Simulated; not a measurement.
# AlHO (singlet): from Hartree-Fock to the top rungs at scale of all distances = 1.127, 6-31G

Aim: climb from Hartree-Fock through coupled cluster and multireference methods for AlHO (singlet) at one geometry and basis, and see what each rung misses.

The runs use an electronic-structure code, Gaussian basis; 6-31G, core rule «outside noble gas», up to 6 orbitals frozen.

The runs, in order: UHF; CCSD(T) on RHF; CCSD(T) on UHF; BCCD(T) on RHF; CISD; CCSDT(Q) on RHF; CCSDT(Q) on UHF; CISDTQ; CCSDTQ on RHF; CASSCF and MRCISD+Q, 2 electrons in 2 orbitals; CASSCF and NEVPT2, 2 electrons in 2 orbitals; CASSCF and MRCISD+Q, 10 electrons in 9 orbitals; CASSCF and MRCISD+Q(relaxed), 10 electrons in 9 orbitals; CASSCF and NEVPT2, 10 electrons in 9 orbitals; Full CI.

30 further runs of the same task are left out: 10 for a known fault of the program, 16 that didn't finish, 4 set aside as unsound or not needed.

## Step 1: The system

The geometry derives from a PBE0/def2-TZVP stationary point (not a proven minimum). All distances are scaled together.

3 atoms, charge 0, spin multiplicity 1.

Atoms are counted from 1 here; the program's logs count them from 0.

Bond lengths: Al1–O2 1.796 Å, Al1–H3 1.768 Å. Angles: O2–Al1–H3 180.0°.

## Step 2: UHF

Input file in.yaml:

```yaml
crystal:
  periodic: [false, false, false]
  atoms:
    - {symbol: Al, position_ang: [0.000000, 0.000000, 0.009547]}
    - {symbol: O, position_ang: [0.000000, 0.000000, -1.786607]}
    - {symbol: H, position_ang: [0.000000, 0.000000, 1.777060]}
basis:
  gaussian: {orbitals: 6-31G}
magnetization: {spin_polarized: true, initial_magnetization: 0}
hamiltonian: {xc: hf}
output: {orbitals: {seedname: orbitals}}
```

Run with:

```sh
$ dft run in.yaml --threads 1 --pin off --events-out ev --progress --plain --max-ram 2393MiB
```

After this run come: CCSD(T) on RHF; CCSD(T) on UHF; BCCD(T) on RHF; CISD; CCSDT(Q) on RHF; CCSDT(Q) on UHF; CISDTQ; CCSDTQ on RHF; CASSCF and MRCISD+Q, 2 electrons in 2 orbitals; CASSCF and NEVPT2, 2 electrons in 2 orbitals; CASSCF and MRCISD+Q, 10 electrons in 9 orbitals; CASSCF and MRCISD+Q(relaxed), 10 electrons in 9 orbitals; CASSCF and NEVPT2, 10 electrons in 9 orbitals; Full CI.

Q: Predict the results of all the runs planned. Wanted: FCI below the RHF energy; RMP2 from FCI; UMP2 from FCI; RCCSD from FCI; RCCSD(T) from FCI; UCCSD(T) from FCI; RCCSDT(Q) from FCI; UCCSDT(Q) from FCI; NEVPT2 pair from FCI.

**Answer**, as computed:

| quantity | value |
| --- | --- |
| FCI below the RHF energy | -6.0803 eV |
| RMP2 from FCI | +29.3 kJ/mol |
| UMP2 from FCI | +94.8 kJ/mol |
| RCCSD from FCI | +44.9 kJ/mol |
| RCCSD(T) from FCI | +6.5 kJ/mol |
| UCCSD(T) from FCI | +11.0 kJ/mol |
| RCCSDT(Q) from FCI | -5.1 kJ/mol |
| UCCSDT(Q) from FCI | -8.3 kJ/mol |
| NEVPT2 pair from FCI | +66.4 kJ/mol |
| MRCISD+Q pair from FCI | +28.0 kJ/mol |
| NEVPT2 valence from FCI | +44.3 kJ/mol |
| levels within 1 kcal/mol (43 meV) | BCCD(T), RCCSDT, UCCSDT, RCCSDTQ, MRCISD+Q(relaxed) valence |
| T1 diagnostic | 0.058 |
| effectively unpaired electrons | 0.21 |

What this shows: RCCSD(T) misses by +6.5 kJ/mol, 1.1 % of the correlation energy. CCSD(T) misses by +6.5 kJ/mol on the restricted determinant and by +11.0 kJ/mol on the unrestricted one; the two need not hold the same state or core. RCCSDT(Q), UCCSDT(Q), RCCSDTQ fall below full CI: unrestricted runs freeze a spin-polarised core, another one than full CI's, and coupled cluster isn't variational. The occupations show some static correlation. Of the multireference levels listed MRCISD+Q(relaxed) valence comes nearest in total energy (-0.1 kJ/mol), which doesn't show that its space is the better one. Coupled cluster took another determinant than the lowest Hartree-Fock one. These misses are within one basis, not against nature.

Cost: 15 timed runs behind this (inputs of 3 atoms) took 0.42 s to 4 min of wall time each (median 4.8 s), on one thread of Arm Neoverse N1. For example: BCCD(T)/6-31G, 0.42 s; CCSD(T)/6-31G (2 runs), 0.57 to 4.8 s each; CCSDT(Q)/6-31G (2 runs), 1.4 to 11 s each; CCSDTQ/6-31G, 18 s. The times give a sense of scale, and aren't a controlled comparison. The hosts were shared, so the times are rough. The program was a development build.
